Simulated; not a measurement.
# C3H4S: ladder of methods at one geometry, by script

How do the methods compare on C3H4S, in result and in cost? Aim: a ladder of methods at one geometry, for C3H4S, run from a script. SMILES: C=C=CS.

Computed with an electronic-structure code, driven from Python. The levels of theory stand in the script.

## 1. The system

Bond lengths: C1–C2 1.233 Å, C2–C3 1.274 Å, C3–S4 1.676 Å, C1–H5 1.128 Å, C1–H6 1.135 Å, C3–H7 1.145 Å, S4–H8 1.378 Å. Angles: C1–C2–C3 179.4°, C2–C1–H5 123.5°, C2–C1–H6 123.5°, H5–C1–H6 113.0°, C2–C3–S4 124.2°, C2–C3–H7 120.4°, S4–C3–H7 115.5°, C3–S4–H8 95.6°.

The script holds or builds the structure itself.

## 2. Script

c3h4s_methods.py

```python
"""C3H4S at several levels of theory."""

import dft as az


def main() -> None:
    c3h4s = (
        az.Crystal.molecule()
        .atom("C", (-0.5277, 1.2834, -0.4477))
        .atom("C", (0.173, 0.3425, -0.0691))
        .atom("C", (0.899, -0.6343, 0.3091))
        .atom("S", (0.3162, -2.1737, 0.6249))
        .atom("H", (-0.7486, 1.4981, -1.5324))
        .atom("H", (-1.0454, 2.0028, 0.2612))
        .atom("H", (2.0245, -0.4925, 0.4653))
        .atom("H", (-0.9988, -1.8833, 0.3327))
    )

    calculation = c3h4s.calculation().basis(gaussian="cc-pVDZ")

    methods = ["mp2", "ccsd", "ccsd_t"]
    reports = [calculation.correlation(m).run().report for m in methods]
    print(f"Hartree-Fock reference {reports[0]['reference_energy_ev'] / 27.211386246:.6f} Ha")
    best = reports[-1]["free_energy_ev"] - reports[-1]["reference_energy_ev"]
    for method, each in zip(methods, reports):
        gained = each["free_energy_ev"] - each["reference_energy_ev"]
        print(f"{method:8s} total {each['free_energy_ev'] / 27.211386246:.6f} Ha  correlation {gained:9.4f} eV  ({100 * gained / best:.1f} % of the last)")


if __name__ == "__main__":
    main()
```

## 3. The run

Started as:

```console
$ python c3h4s_methods.py
```

Output:

```text
Hartree-Fock reference -513.379850 Ha
mp2      total -513.899636 Ha  correlation  -14.1441 eV  (89.1 % of the last)
ccsd     total -513.942570 Ha  correlation  -15.3124 eV  (96.4 % of the last)
ccsd_t   total -513.963500 Ha  correlation  -15.8819 eV  (100.0 % of the last)
```

It took 8.4 s on 1 thread of Arm Neoverse V1, shared host; peak memory 0.27 GiB.

## 4. The runs side by side

One row for each of the 3 runs:

| run | method | energy (eV) | iterations in all | CPU time (s) |
| --- | --- | --- | --- | --- |
| 1 | mp2 | -13983.9215 | 15 | 0.9 |
| 2 | ccsd | -13985.0898 | 22 | 2.8 |
| 3 | ccsd_t | -13985.6593 | 22 | 4.2 |

Correlation energies (total less mean field):

| method | correlation (eV) | share of the last | miss against the last (eV) | CPU time (s) |
| --- | --- | --- | --- | --- |
| mp2 | -14.144 | 89.1 % | +1.738 | 0.9 |
| ccsd | -15.312 | 96.4 % | +0.570 | 2.8 |
| ccsd_t | -15.882 | 100.0 % | +0.000 | 4.2 |

## 5. Outcome

| quantity | value |
| --- | --- |
| runs compared | 3 |
| correlation energy, last run | -15.882 eV |

mp2 catches 89 % of the correlation energy of ccsd_t. The dearest, run 3 (ccsd_t), took some 4.6 times as long as run 1 (mp2). Reading the output:
- The geometry is a force-field or estimated start, not a minimum of this method, and the basis set is short of its limit. A lower total doesn't mark the better method: functionals have no common bound, and MP2 and coupled cluster aren't variational.
- Inner cores stay frozen, so this is valence correlation.
- For Al to Cl the sets with a tight d function, cc-pV(X+d)Z, are usual.
